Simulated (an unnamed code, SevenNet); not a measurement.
For K₃Sb (P6₃/mmc, No. 194), the machine-learned potential SevenNet-l3i5 (trained on PBE and PBE+U data) gives:

```
Quantity                           Value
------------------------------  --------
equilibrium lattice constant a   6.121 Å
lattice parameter c             10.852 Å
```

What does r²SCAN-D4 (PAW; the unnamed code) give for the same quantities?


- lattice constant a: 6.053 Å (falls by 1.1 %)
- lattice parameter c: 10.722 Å (shrinks by 1.2 %)

Changes are worked out from the printed values.

Unless a cell is named, each level is at its own relaxed cell (SevenNet-l3i5 44.02, r²SCAN-D4 42.52 Å³/atom).

The unnamed code's density-functional and Hartree–Fock values are scalar-relativistic unless marked +SOC, with PAW data made under PBE.
